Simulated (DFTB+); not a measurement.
# DFTB2-D4 run of C3H7N (SMILES C/C=N/C), part 2 of 2

DFTB+ 25.1.

### 3 The distorted shape at the same level

Input file geo.xyz:

```xyz
11

C     -1.475389     1.037955    -1.143708
C     -0.671589    -0.109285    -0.645298
N      0.530331     0.027535    -0.318088
C      1.288921    -1.084285     0.158662
H     -1.845259     0.822495    -2.145098
H     -2.337599     1.194365    -0.497078
H     -0.867429     1.937085    -1.164868
H     -1.199509    -1.075635    -0.584388
H      1.846920    -0.722050     1.653620
H      0.718151    -2.023025     0.198072
H      2.152451    -1.212615    -0.494998
```

Input file dftb_in.hsd:

```
# DFTB2 energy and gradient
Geometry = xyzFormat {
  <<< "geo.xyz"
}

Hamiltonian = DFTB {
  SCC = Yes
  SlaterKosterFiles = Type2FileNames {
    Prefix = "slakos/"
    Separator = ""
    Suffix = ".spl"
    LowerCaseTypeName = Yes
  }
  MaxAngularMomentum {
    C = "p"
    N = "p"
    H = "s"
  }
  Charge = 0
  SCCTolerance = 1e-08
  MaxSCCIterations = 300
  Filling = Fermi {
    Temperature [Kelvin] = 300
  }
  SpinPolarisation = Colinear {
    UnpairedElectrons = 0
  }
  SpinConstants {
    ShellResolvedSpin = No
    C = -0.023
    N = -0.026
    H = -0.072
  }
  Dispersion = DftD4 {
    s6 = 1.0
    s8 = 1.2916225
    s9 = 0.0
    a1 = 0.5965326
    a2 = 4.8778602
  }
}

Analysis {
  PrintForces = Yes
}

Options {
  WriteResultsTag = Yes
}

InputVersion = 25.1
```

Launch:

```console
$ dftb+ > output.log
```

The log of the run:

```text
|  DFTB+ development version (commit: a23bfb2)

Reading input file 'dftb_in.hsd'
Parser version: 14

--------------------------------------------------------------------------------
Reading SK-files:
./slakos/cc.spl
./slakos/cn.spl
./slakos/ch.spl
./slakos/nn.spl
./slakos/nh.spl
./slakos/hh.spl
Done.

Processed input in HSD format written to 'dftb_pin.hsd'

Starting initialization...
--------------------------------------------------------------------------------
OpenMP threads:              1
Chosen random seed:          203646385
Current stacksize:           unlimited
Mode:                        Static calculation
Self consistent charges:     Yes
SCC-tolerance:                 0.100000E-07
Max. scc iterations:                    300
Shell resolved Hubbard:      No
Spin polarisation:           Yes
Nr. of up electrons:            12.000000
Nr. of down electrons:          12.000000
Periodic boundaries:         No
Electronic solver:           Relatively robust
Mixer:                       Broyden mixer
Mixing parameter:                  0.200000
Nr. of chrg. vec. in memory:            300
Max. SCC-cycles:                        300
Electronic temperature:              0.950045E-03 H      0.258520E-01 eV
Initial charges:             Set automatically (system chrg:   0.000E+00)
Included shells:             C:  s, p
                             N:  s, p
                             H:  s
Using DFT-D4 dispersion corrections
Spin coupling constants:     C   1(s)-1(s):  -0.230000E-01
                             C   1(s)-2(p):  -0.230000E-01
                             C   2(p)-1(s):  -0.230000E-01
                             C   2(p)-2(p):  -0.230000E-01
                             N   1(s)-1(s):  -0.260000E-01
                             N   1(s)-2(p):  -0.260000E-01
                             N   2(p)-1(s):  -0.260000E-01
                             N   2(p)-2(p):  -0.260000E-01
                             H   1(s)-1(s):  -0.720000E-01
Extra options:
                             Mulliken analysis
                             Force calculation
Force type                   original

--------------------------------------------------------------------------------

***  Geometry step: 0

 iSCC Total electronic   Diff electronic      SCC error
    1   -0.10357898E+02    0.00000000E+00    0.49228090E+00
    2   -0.10352342E+02   -0.10357898E+02    0.22836343E+00
    3   -0.10365126E+02    0.55561615E-02    0.12446026E+00
    4   -0.10370385E+02   -0.12784279E-01    0.11589415E-01
    5   -0.10370425E+02   -0.52588626E-02    0.22543547E-02
    6   -0.10370426E+02   -0.39412387E-04    0.10712781E-02
    7   -0.10370426E+02   -0.12044660E-05    0.22298520E-03
    8   -0.10370426E+02   -0.24652475E-06    0.41092477E-04
    9   -0.10370426E+02   -0.25825317E-07    0.12138465E-04
   10   -0.10370426E+02   -0.82753004E-09    0.16686894E-05
   11   -0.10370426E+02   -0.76369133E-10    0.87436669E-06
   12   -0.10370426E+02   -0.11013412E-12    0.49481545E-07
   13   -0.10370426E+02   -0.46185278E-13    0.16771730E-08

Total Energy:                      -10.0677281416 H         -273.9568 eV
Extrapolated to 0K:                -10.0677281416 H         -273.9568 eV
Total Mermin free energy:          -10.0677281416 H         -273.9568 eV
Force related energy:              -10.0677281416 H         -273.9568 eV

--------------------------------------------------------------------------------
--------------------------------------------------------------------------------
SCC                                    +       0.01 ( 80.6%)       0.02 ( 92.0%)
--------------------------------------------------------------------------------
Missing                                +       0.00 ( 19.4%)       0.00 (  8.0%)
Total                                  =       0.01 (100.0%)       0.03 (100.0%)
--------------------------------------------------------------------------------
```

detailed.out:

```text
Fermi distribution function

Calculation with static geometry

********************************************************************************
 iSCC Total electronic   Diff electronic      SCC error
   13   -0.10370426E+02   -0.46185278E-13    0.16771730E-08
********************************************************************************

 Total charge:    -0.00000000

 Atomic gross charges (e)
 Atom           Charge
    1      -0.19859651
    2       0.10101640
    3      -0.21233653
    4      -0.01145885
    5       0.07109800
    6       0.07293676
    7       0.07823600
    8       0.03235526
    9      -0.04850349
   10       0.04851914
   11       0.06673383

Nr. of electrons (up):     12.00000000
Atom populations (up)
 Atom       Population
    1       2.09929825
    2       1.94949180
    3       2.60616827
    4       2.00572943
    5       0.46445100
    6       0.46353162
    7       0.46088200
    8       0.48382237
    9       0.52425175
   10       0.47574043
   11       0.46663309

l-shell populations (up)
 Atom Sh.   l       Population
    1   1   0       0.62499508
    1   2   1       1.47430317
    2   1   0       0.59302525
    2   2   1       1.35646655
    3   1   0       0.73233020
    3   2   1       1.87383807
    4   1   0       0.63522625
    4   2   1       1.37050317
    5   1   0       0.46445100
    6   1   0       0.46353162
    7   1   0       0.46088200
    8   1   0       0.48382237
    9   1   0       0.52425175
   10   1   0       0.47574043
   11   1   0       0.46663309

Orbital populations (up)
 Atom Sh.   l   m       Population  Label
    1   1   0   0       0.62499508  s
    1   2   1  -1       0.49110979  p_y
    1   2   1   0       0.48962827  p_z
    1   2   1   1       0.49356512  p_x
    2   1   0   0       0.59302525  s
    2   2   1  -1       0.45943838  p_y
    2   2   1   0       0.45309960  p_z
    2   2   1   1       0.44392856  p_x
    3   1   0   0       0.73233020  s
    3   2   1  -1       0.74256198  p_y
    3   2   1   0       0.55429141  p_z
    3   2   1   1       0.57698468  p_x
    4   1   0   0       0.63522625  s
    4   2   1  -1       0.44492286  p_y
    4   2   1   0       0.45062841  p_z
    4   2   1   1       0.47495191  p_x
    5   1   0   0       0.46445100  s
    6   1   0   0       0.46353162  s
    7   1   0   0       0.46088200  s
    8   1   0   0       0.48382237  s
    9   1   0   0       0.52425175  s
   10   1   0   0       0.47574043  s
   11   1   0   0       0.46663309  s

Nr. of electrons (down):     12.00000000
Atom populations (down)
 Atom       Population
    1       2.09929825
    2       1.94949180
    3       2.60616827
    4       2.00572943
    5       0.46445100
    6       0.46353162
    7       0.46088200
    8       0.48382237
    9       0.52425175
   10       0.47574043
   11       0.46663309

l-shell populations (down)
 Atom Sh.   l       Population
    1   1   0       0.62499508
    1   2   1       1.47430317
    2   1   0       0.59302525
    2   2   1       1.35646655
    3   1   0       0.73233020
    3   2   1       1.87383807
    4   1   0       0.63522625
    4   2   1       1.37050317
    5   1   0       0.46445100
    6   1   0       0.46353162
    7   1   0       0.46088200
    8   1   0       0.48382237
    9   1   0       0.52425175
   10   1   0       0.47574043
   11   1   0       0.46663309

Orbital populations (down)
 Atom Sh.   l   m       Population  Label
    1   1   0   0       0.62499508  s
    1   2   1  -1       0.49110979  p_y
    1   2   1   0       0.48962827  p_z
    1   2   1   1       0.49356512  p_x
    2   1   0   0       0.59302525  s
    2   2   1  -1       0.45943838  p_y
    2   2   1   0       0.45309960  p_z
    2   2   1   1       0.44392856  p_x
    3   1   0   0       0.73233020  s
    3   2   1  -1       0.74256198  p_y
    3   2   1   0       0.55429141  p_z
    3   2   1   1       0.57698468  p_x
    4   1   0   0       0.63522625  s
    4   2   1  -1       0.44492286  p_y
    4   2   1   0       0.45062841  p_z
    4   2   1   1       0.47495191  p_x
    5   1   0   0       0.46445100  s
    6   1   0   0       0.46353162  s
    7   1   0   0       0.46088200  s
    8   1   0   0       0.48382237  s
    9   1   0   0       0.52425175  s
   10   1   0   0       0.47574043  s
   11   1   0   0       0.46663309  s

Spin  up
Fermi level:                        -0.1467272612 H           -3.9927 eV
Band energy:                        -4.9890676605 H         -135.7594 eV
TS:                                  0.0000000000 H            0.0000 eV
Band free energy (E-TS):            -4.9890676605 H         -135.7594 eV
Extrapolated E(0K):                 -4.9890676605 H         -135.7594 eV
Input / Output electrons (up):     12.0000000000     12.0000000000

Spin  down
Fermi level:                        -0.1467272612 H           -3.9927 eV
Band energy:                        -4.9890676605 H         -135.7594 eV
TS:                                  0.0000000000 H            0.0000 eV
Band free energy (E-TS):            -4.9890676605 H         -135.7594 eV
Extrapolated E(0K):                 -4.9890676605 H         -135.7594 eV
Input / Output electrons (down):     12.0000000000     12.0000000000

Energy H0:                         -10.3770439280 H         -282.3737 eV
Energy SCC:                          0.0066178532 H            0.1801 eV
Energy SPIN:                         0.0000000000 H            0.0000 eV
Total Electronic energy:           -10.3704260748 H         -282.1937 eV
Repulsive energy:                    0.3055787471 H            8.3152 eV
Dispersion energy:                  -0.0028808139 H           -0.0784 eV
Total energy:                      -10.0677281416 H         -273.9568 eV
Extrapolated to 0:                 -10.0677281416 H         -273.9568 eV
Total Mermin free energy:          -10.0677281416 H         -273.9568 eV
Force related energy:              -10.0677281416 H         -273.9568 eV

Non-constrained calculation

SCC converged

Total Forces
    1      0.004504972007     -0.004210986978      0.001605202447
    2     -0.030458472429      0.002413738273     -0.007754057985
    3      0.047321847509     -0.001550049831      0.021004098170
    4      0.014047569233      0.038738529349      0.066743942075
    5     -0.002799701671      0.000378179308     -0.005888209446
    6     -0.005225840281      0.002065591038      0.002952173842
    7      0.001155879028      0.006661609900     -0.001138761701
    8     -0.006141012421     -0.013342390762      0.000729839405
    9     -0.032926701410     -0.022241709885     -0.088683377295
   10     -0.003119820345     -0.006820819721      0.008390223744
   11      0.013641280779     -0.002091690690      0.002038926743

Maximal derivative component:        0.886834E-01 au

Dipole moment:   -0.41890506   -0.17444739   -0.33025776 au
Dipole moment:   -1.06475054   -0.44340109   -0.83943156 Debye
```

Run time: 0.06 s. Hardware: 1 thread of AMD EPYC 9R45 (Zen 5), shared host.

### 4 Outcome

The summary covers parts 1 to 2.

At DFTB2-D4:

| quantity | value |
| --- | --- |
| first shape: total energy | -10.13846 Eh |
| first shape: dipole moment | 0.69 D |
| first shape: HOMO energy | -5.89 eV |
| first shape: LUMO energy | -0.58 eV |
| first shape: HOMO–LUMO gap | 5.31 eV |
| first shape: dispersion energy | -6.99 kJ/mol |
| first shape: largest force on an atom | 1.565 eV/Å |
| distorted shape: total energy | -10.06773 Eh |
| distorted shape: dipole moment | 1.43 D |
| distorted shape: HOMO energy | -6.08 eV |
| distorted shape: LUMO energy | -1.90 eV |
| distorted shape: HOMO–LUMO gap | 4.18 eV |
| distorted shape: dispersion energy | -7.56 kJ/mol |
| distorted shape: largest force on an atom | 4.997 eV/Å |
| energy change with the C4–H9 bond stretched from 1.091 to 1.636 Å | 1.925 eV |

In words: With the C4–H9 bond stretched from 1.091 to 1.636 Å the energy rises by 1.92 eV (44 kcal/mol). The first shape isn't relaxed at this level, so the change isn't measured from a minimum. The largest force (first shape) is 1.56 eV/Å: the shape isn't a stationary point for this species at this level. The dipole (first shape) comes from point charges on the atoms alone, without atomic dipoles, so it is partial. The dipole (distorted shape) comes from point charges on the atoms alone, without atomic dipoles, so it is partial. Mulliken charges (distorted shape) run from -0.21 on N3 to +0.10 on C2.
